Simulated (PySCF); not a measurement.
CH₃Cl, triplet, at the geometry of the source list (a higher spin typed on purpose: for a closed-shell molecule this is an excited state). Base run: B3LYP/aug-cc-pVDZ in PySCF.

PySCF was given this input:
```python
from pyscf import gto, scf, dft, solvent

mol = gto.M(
    atom='''
C    -0.15100000   -0.00800000   -0.00210000
Cl    1.62360000    0.08520000    0.01960000
H    -0.44780000   -0.65430000   -0.82220000
H    -0.48220000   -0.41780000    0.94760000
H    -0.54270000    0.99490000   -0.14280000
''',
    basis='aug-cc-pvdz',
    spin=2,
    verbose=3,
)

mf = dft.UKS(mol)
mf.xc = 'b3lyp'
mf.kernel()
```

The base run was repeated with changes; each row names its change, and settings that it needs were set with it.

```json
[
 {"change": "base", "ΔE vs base (kJ/mol)": "0.00", "dipole (D)": "0.34"},
 {"change": "model = IEF-PCM; solvent = 2-propanol; r_probe = 0.5", "ΔE vs base (kJ/mol)": "-5.54", "dipole (D)": "0.20"},
 {"change": "model = IEF-PCM; solvent = dimethylsulfoxide", "ΔE vs base (kJ/mol)": "-11.57", "dipole (D)": "0.29"},
 {"change": "model = IEF-PCM; solvent = 2-propanol; lebedev_order = 41", "ΔE vs base (kJ/mol)": "-10.96", "dipole (D)": "0.24"},
 {"change": "model = IEF-PCM; solvent = tetrahydrofuran", "ΔE vs base (kJ/mol)": "-9.33", "dipole (D)": "0.14"},
 {"change": "model = IEF-PCM; solvent = 2-propanol; vdw_scale = 1.4", "ΔE vs base (kJ/mol)": "-7.15", "dipole (D)": "0.11"},
 {"change": "model = ddCOSMO; solvent = 2-propanol", "ΔE vs base (kJ/mol)": "-9.06", "dipole (D)": "0.13"},
 {"change": "model = IEF-PCM; solvent = 2-propanol; vdw_scale = 1.1", "ΔE vs base (kJ/mol)": "-13.96", "dipole (D)": "0.23"},
 {"change": "model = SS(V)PE; solvent = 2-propanol", "ΔE vs base (kJ/mol)": "-10.73", "dipole (D)": "0.22"},
 {"change": "model = IEF-PCM; solvent = dichloromethane", "ΔE vs base (kJ/mol)": "-9.75", "dipole (D)": "0.16"},
 {"change": "model = IEF-PCM; solvent = 2-propanol", "ΔE vs base (kJ/mol)": "-10.92", "dipole (D)": "0.24"},
 {"change": "model = IEF-PCM; solvent = 2-propanol; vdw_scale = 1.0", "ΔE vs base (kJ/mol)": "-18.82", "dipole (D)": "0.15"}
]
```

The base is the gas phase, so ΔE is the electrostatic part of solvation at a fixed geometry, without cavity and dispersion terms.

Open shells are given as the SCF converged; they aren't shown to be the lowest states, and a large step between rows can be another state.
